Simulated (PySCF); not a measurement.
CH2Cl2, triplet, at the geometry of the source list (a higher spin typed on purpose: for a closed-shell molecule this is an excited state).

Input for PySCF:
```python
from pyscf import gto, scf, mp

mol = gto.Mole()
mol.atom = '''
    Cl   -1.449200    0.862500   -0.041200
    C    -0.002200   -0.155500    0.009000
    Cl    1.473300    0.819800   -0.055700
    H    -0.005700   -0.711500    0.945800
    H    -0.016200   -0.815300   -0.857800
'''
mol.basis = 'def2-svp'
mol.charge = 0
mol.spin = 2
mol.verbose = 4
mol.build()

mf = scf.UHF(mol)
mf.kernel()

pt = mp.MP2(mf, frozen=11)
pt.kernel()
print('E(MP2) = %.10f' % pt.e_tot)
```

Problem. Predict the nuclear repulsion energy from MP2/def2-SVP (PySCF).

Solution. 134.7325 Eh

Problem. What SCF-reference HOMO energy does MP2/def2-SVP give?

Solution. -4.41 eV

Problem. Estimate the number of basis functions that MP2/def2-SVP returns for this input.

Solution. 60

Problem. What is the computed SCF-reference dipole moment (MP2/def2-SVP)?

Solution. 1.62 D

Problem. Give the MP2 correlation energy at the level MP2/def2-SVP.

Solution. -0.4300 Eh

Problem. Give the total energy at the level MP2/def2-SVP.

Solution. -957.8247 Eh

These values belong to the state on which the SCF converged, which isn't shown to be the lowest.
